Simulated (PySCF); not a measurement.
Geometries of 2 isomers of C3H4FNO, from PBE0-D3(BJ)/def2-SVP geometry optimisation, gas phase (PySCF 2.14.0). One conformer each, no zero-point energy, no frequencies.

Problem. Which is lower in electronic energy at this level?
A.
```xyz
10
angstrom
C      1.374   -0.223   -0.654
O     -0.038   -0.202   -0.682
C     -0.619    0.099    0.507
F     -0.494   -0.926    1.407
C     -2.054    0.354    0.274
N     -3.176    0.588    0.131
H      1.708   -0.465   -1.670
H      1.747   -0.989    0.044
H      1.779    0.763   -0.364
H     -0.163    0.991    0.984
```
B.
```xyz
10
angstrom
O     -2.052   -0.827    1.224
C     -1.915   -0.284    0.157
N     -0.709    0.019   -0.415
C      0.500   -0.275    0.204
C      1.696    0.000   -0.317
F      2.817   -0.311    0.329
H     -2.769    0.035   -0.485
H     -0.711    0.477   -1.317
H      0.399   -0.760    1.178
H      1.872    0.480   -1.285
```

Solution. B. That is `O=CN/C=C/F`, 18.5 kcal/mol below the other.

```
       SMILES                 atoms numbered as above      E (Eh)  relative (kcal/mol)  relative (kJ/mol)  dipole (D)
   O=CN/C=C/F  [O:1]=[CH:2][NH:3]/[CH:4]=[CH:5]/[F:6]  -345.89386                  0.0                0.0        4.03
CO[C@H](F)C#N   [CH3:1][O:2][C@H:3]([F:4])[C:5]#[N:6]  -345.86433                 18.5               77.5        4.38
```

As drawn, the lower has a C=O bond, an N–H bond and a C(=O)–N unit, which the higher lacks; the higher has a C≡N group, which the lower lacks.

Timing: of two timed runs behind this (PBE0-D3(BJ)/def2-SVP geometry optimisation; inputs of 10 atoms), the shorter needed 23 s of wall time and the longer 24 s, on one thread of AMD EPYC 9R14 or Arm Neoverse V1. The hosts were shared, so the times are rough.
